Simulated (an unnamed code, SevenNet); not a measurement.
HgI₂ (P4₂/nmc, No. 137): properties by level of theory

| level (code) | lattice constant a (Å) | c axis length (Å) |
|---|---|---|
| SevenNet-0 (SevenNet) | 4.543 | 13.384 |
| PBEsol (unnamed code) | ? | 12.397 |
| PBE-D3(BJ) (unnamed code) | 4.412 | 12.364 |
| r²SCAN (unnamed code) | 4.450 | 13.006 |
| r²SCAN-D4 (unnamed code) | ? | 12.630 |

### Question
What belongs in the gaps?

### Answer

- PBEsol (unnamed code), lattice constant a (Å): 4.399
- r²SCAN-D4 (unnamed code), lattice constant a (Å): 4.430

Caveats: the relaxation could not lower the start's symmetry, so the cell can be a saddle point above a distorted one (SevenNet-0, PBEsol, PBE-D3(BJ), r²SCAN, r²SCAN-D4). The unnamed code's density-functional and Hartree–Fock values are scalar-relativistic unless marked +SOC, with PAW data made under PBE.

The computed numbers hold no vibrational or temperature effects.
